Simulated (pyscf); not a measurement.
Elementary routes open to H₂Si=AsH + silane (SiH₄) in the gas phase (singlet surface):
A. H₃Si–AsH–SiH₃ (H–Si broken; H–Si, As–Si formed)
B. H₃Si–AsH₂ + silylene (SiH₂) [singlet] (As–Si, H–Si broken; As–Si, As–H formed)

Single points on ωB97X-D3(BJ)/def2-SVP structures (PySCF, gas phase). MP2 and CC: frozen core, UHF for open shells. ΔMP2 is the change of the MP2 total energy from the triple- to the quadruple-zeta basis.

Question: Rank the routes by free-energy barrier at 1200 K, lowest first, for CCSD(T)/def2-TZVPP + ΔMP2(QZVPP) energies (ideal gas, 1 atm, RRHO with modes under 100 cm⁻¹ raised to 100, one conformer, R ln 2 for chiral ones without a mode under 150 cm⁻¹).

Answer: A (271.5 kJ/mol), B (307.0 kJ/mol)

Route A is the fastest of these, ahead of the next by 35.6 kJ/mol. The most stable products are those of A (ΔG = -1.2 kJ/mol), so kinetics and thermodynamics agree. At 298 K A is still the fastest. B: On the product side the descent ends in an adduct with a As–Si contact, 123.4 kJ/mol under the separated species and 148.8 kJ/mol under the saddle at ωB97X-D3(BJ)/def2-TZVP. Only these routes are compared; each barrier is that of the saddle found, and lower ones may exist. The CCSD(T) − MP2 part came from the unnamed code, without density fitting, on the same reference. The frozen core leaves the outer d or s,p core shells of the metals and heavy elements correlated in the MP2 and CC values, and def2-TZVPP describes them poorly, which can shift differences by a few kcal/mol. Elements up to Kr have no core potential and no relativistic terms here.
